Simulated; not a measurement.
A run for the program: R-PBE0/def2-TZVPPD on CF4 (SMILES FC(F)(F)F). Files ending in .json are basis or fitting sets from the Basis Set Exchange.

Input:
```yaml
crystal:
  periodic: [false, false, false]
  atoms:
    - {symbol: F, position_ang: [-0.70530000, 1.00706946, 0.34583593]}
    - {symbol: C, position_ang: [-0.00977418, -0.00812218, -0.14827193]}
    - {symbol: F, position_ang: [-0.01404889, 0.05740400, -1.47300573]}
    - {symbol: F, position_ang: [1.23901705, 0.05469303, 0.29271550]}
    - {symbol: F, position_ang: [-0.55898065, -1.15088893, 0.23904282]}
basis:
  gaussian:
    orbitals: def2-TZVPPD.json
hamiltonian:
  xc: {name: PBE0}
scf: {lower_state_search: off}
```

It printed:

```
WARN dft: RAYON_NUM_THREADS=1 ignored (pool sized by the plan → 1); use --threads N
Functional definition: PBE0
these checks for a lower state are left out or cut short: stability, starts, cluster_reference, orbital_swaps, neighbouring_geometries, increment
integrals: 0.10 GiB planned
962 factors; their error is unknown
mean field: 0.92 GiB planned
mean field evaluation 1: about -11896.1225 eV, gradient 4.7e1 eV
mean field evaluation 2: about -11893.4714 eV, gradient 6.6e1 eV
mean field evaluation 4: about -11898.8264 eV, gradient 7.8e-1 eV
mean field evaluation 8: about -11898.8564 eV, gradient 6.9e-3 eV
mean field -11898.85639756 eV, -437.2749072760 hartree, gradient 4.7e-6 eV, S^2 0.000000; 0 other end points of the search recorded, 0 dependent functions left out
reference -11898.85643513 eV, -437.2749086564 hartree; 21, 21 occupied and 176, 176 virtual orbitals, 962 factors
Total energy: -11898.85643513 eV, -437.2749086564 hartree
Checks for a lower state left out: stability, starts, cluster_reference, orbital_swaps, neighbouring_geometries, increment
```

The run converged.

Cost: about 1.5 core-seconds (a rough figure).
